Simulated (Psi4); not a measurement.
**PBE/def2-TZVP run of BNH6 (SMILES [BH3-][NH3+])**

What is the energy change on altering one bond length of BNH6 at PBE/def2-TZVP? 

The calculation is run with Psi4 1.11.

5 further runs of the same task are left out: 4 that didn't finish, 1 set aside as unsound or not needed.

**1. The system as given**

BNH6: 8 atoms, total charge 0, spin state singlet. As SMILES, `[BH3-][NH3+]`. The coordinates come from a PBE0-D4/def2-TZVP relaxation.

Bond lengths: B1–N2 1.639 Å, B1–H3 1.212 Å, B1–H4 1.212 Å, B1–H5 1.212 Å, N2–H6 1.015 Å, N2–H7 1.015 Å, N2–H8 1.015 Å. Some angles: B1–N2–H6 110.9°, B1–N2–H7 110.9°, B1–N2–H8 110.9°, N2–B1–H3 105.3°, N2–B1–H4 105.3°, N2–B1–H5 105.3°, H6–N2–H7 108.0°, H6–N2–H8 108.0°, H7–N2–H8 108.0°, H3–B1–H4 113.3°.

**2. Energy and forces at PBE/def2-TZVP**

job.dat

```
memory 1600 MB

molecule {
  0 1
  B     -0.191300     0.250800    -0.775400
  N      0.206500    -0.255100     0.731700
  H     -0.078200    -0.728400    -1.481000
  H     -1.332600     0.649700    -0.687200
  H      0.604400     1.126600    -1.038400
  H      0.140800     0.507000     1.398700
  H      1.156600    -0.611300     0.755300
  H     -0.414000    -0.996500     1.040500
  units angstrom
  symmetry c1
}

set puream true
set e_convergence 1e-09
set d_convergence 1e-08
set scf_type pk
set dft_radial_points 99
set dft_spherical_points 590

energy_value, wavefunction = gradient("pbe/def2-TZVP", return_wfn=True)
oeprop(wavefunction, "WIBERG_LOWDIN_INDICES", "MAYER_INDICES", "LOWDIN_CHARGES", title="PBE")
print_variables()
```

On the command line:

```console
$ psi4 -i job.dat -o job.out -n 1
```

job.out:

```text
[...]
  Running in c1 symmetry.
[...]
  Nuclear repulsion =   40.754562783001887
[...]
  Multiplicity = 1
[...]
  Nalpha       = 9
  Nbeta        = 9
[...]
    Number of basis functions: 98
[...]
   @RKS iter   1:   -82.69136995910517   -1.15514e-01   9.38940e-03 ADIIS/DIIS
[...]
   @RKS iter  10:   -83.11735033920692   -5.48539e-12   2.70532e-09 DIIS
[...]
    Orbital Energies [Eh]
    ---------------------
    Doubly Occupied:
       1A    -14.061448     2A     -6.428050     3A     -0.875232
       4A     -0.503739     5A     -0.503711     6A     -0.461257
       7A     -0.313294     8A     -0.235510     9A     -0.235497
[...]
  @RKS Final Energy:   -83.11735033920692
   => Energetics <=
    Nuclear Repulsion Energy =             40.7545627830018873
    One-Electron Energy =                -191.1563381590486870
    Two-Electron Energy =                  80.3643403848423219
    DFT Exchange-Correlation Energy =     -13.0799153480024426
    Empirical Dispersion Energy =           0.0000000000000000
    VV10 Nonlocal Energy =                  0.0000000000000000
    Total Energy =                        -83.1173503392069222
[...]
 Multipole Moments:
 ------------------------------------------------------------------------------------
     Multipole            Electronic (a.u.)      Nuclear  (a.u.)        Total (a.u.)
 ------------------------------------------------------------------------------------
 L = 1.  Multiply by 2.5417464519 to convert [e a0] to [Debye]
 Dipole X            :          0.3931602            0.1242860            0.5174462
 Dipole Y            :         -0.4998263           -0.1581129           -0.6579392
 Dipole Z            :          1.4891854            0.4708985            1.9600839
 Magnitude           :                                                    2.1313290
[...]
  -Total Gradient:
     Atom            X                  Y                   Z
    ------   -----------------  -----------------  -----------------
       1        0.000252757474    -0.000282670359     0.000896921892
       2        0.001288570334    -0.001658522661     0.005041280822
       3       -0.000168395491     0.001782143665     0.001492337724
       4        0.002191709890    -0.000811857622     0.000003459032
       5       -0.001467734917    -0.001718462058     0.000672408928
       6        0.000401854492    -0.005370201280    -0.005107385996
       7       -0.006866784113     0.002644738639    -0.000472785686
       8        0.004368081759     0.005414500627    -0.002526231373
[...]
```

Wall time 44 s (1 thread of AMD EPYC 7R43 (Zen 3), shared host); peak memory 0.8 GiB.

**3. The distorted shape: the energy at PBE/def2-TZVP**

job.py

```python
import psi4

psi4.set_memory('1600 MB')
psi4.set_num_threads(1)
psi4.core.set_output_file('output.dat', False)

m = psi4.geometry("""
0 1
B
N 1 1.638759
H 1 1.8183 2 105.26545
H 1 1.212215 2 105.26098 3 119.99688
H 1 1.212161 4 113.33218 2 -114.50949
H 2 1.01489 1 110.90891 5 59.9411
H 2 1.014951 6 107.99025 1 121.72399
H 2 1.014915 6 107.99934 7 116.54912
units angstrom
symmetry c1
no_reorient
no_com
""")

options = {'reference': 'rks', 'puream': True, 'e_convergence': 1e-09, 'd_convergence': 1e-08, 'scf_type': 'pk', 'dft_radial_points': 99, 'dft_spherical_points': 590}
psi4.set_options(options)

energy_value, wavefunction = psi4.energy("pbe/def2-TZVP", return_wfn=True)
psi4.oeprop(wavefunction, "LOWDIN_CHARGES", "QUADRUPOLE", "MAYER_INDICES", title="PBE")
print(f'pbe/def2-TZVP energy: {energy_value:.10f} Eh')
```

On the command line:

```console
$ python job.py
```

output.dat:

```text
[...]
  Running in c1 symmetry.
[...]
  Nuclear repulsion =   39.567700655800131
[...]
  Multiplicity = 1
[...]
  Nalpha       = 9
  Nbeta        = 9
[...]
    Number of basis functions: 98
[...]
   @RKS iter   1:   -82.62809471040323   -1.32026e-01   9.41244e-03 DIIS/ADIIS
[...]
   @RKS iter  11:   -83.06112603618038   -8.07177e-12   3.84067e-09 DIIS
[...]
    Orbital Energies [Eh]
    ---------------------
    Doubly Occupied:
       1A    -14.074970     2A     -6.484806     3A     -0.887992
       4A     -0.515628     5A     -0.515077     6A     -0.470582
       7A     -0.320442     8A     -0.253957     9A     -0.198739
[...]
  @RKS Final Energy:   -83.06112603618038
   => Energetics <=
    Nuclear Repulsion Energy =             39.5677006558001310
    One-Electron Energy =                -188.5387498758674099
    Two-Electron Energy =                  78.8776262778562227
    DFT Exchange-Correlation Energy =     -12.9677030939693285
    Empirical Dispersion Energy =           0.0000000000000000
    VV10 Nonlocal Energy =                  0.0000000000000000
    Total Energy =                        -83.0611260361803829
[...]
 Multipole Moments:
 ------------------------------------------------------------------------------------
     Multipole            Electronic (a.u.)      Nuclear  (a.u.)        Total (a.u.)
 ------------------------------------------------------------------------------------
 L = 1.  Multiply by 2.5417464519 to convert [e a0] to [Debye]
 Dipole X            :         -0.0001060            0.0000176           -0.0000884
 Dipole Y            :         -0.9902043            0.4595985           -0.5306058
 Dipole Z            :          1.9245057            0.3866235            2.3111292
 Magnitude           :                                                    2.3712572
 L = 2.  Multiply by 1.3450342976 to convert [e a0^2] to [Debye ang]
 Quadrupole XX       :        -24.4842599           12.1402779          -12.3439820
 Quadrupole XY       :         -0.0001627            0.0002902            0.0001275
[...]
```

The script printed:

```text
pbe/def2-TZVP energy: -83.0611260362 Eh
```

Run time: 31 s. Hardware: 1 thread of AMD EPYC 7R43 (Zen 3), shared host; peak memory 0.8 GiB.

**4. What came out**

At PBE/def2-TZVP:

| quantity | value |
| --- | --- |
| first shape: total energy | -83.11735 Eh |
| first shape: dipole moment | 5.42 D |
| first shape: HOMO energy | -6.41 eV |
| first shape: LUMO energy | -0.85 eV |
| first shape: HOMO–LUMO gap | 5.55 eV |
| first shape: largest force on an atom | 0.382 eV/Å |
| distorted shape: total energy | -83.06113 Eh |
| distorted shape: dipole moment | 6.03 D |
| distorted shape: HOMO energy | -5.41 eV |
| distorted shape: LUMO energy | -1.02 eV |
| distorted shape: HOMO–LUMO gap | 4.39 eV |
| energy change with the B1–H3 bond stretched from 1.212 to 1.818 Å | 1.530 eV |

In words: With the B1–H3 bond stretched from 1.212 to 1.818 Å the energy rises by 1.53 eV (35 kcal/mol). The first shape isn't relaxed at this level, so the change isn't measured from a minimum. The largest force (first shape) is 0.38 eV/Å: the shape isn't a stationary point for this species at this level.
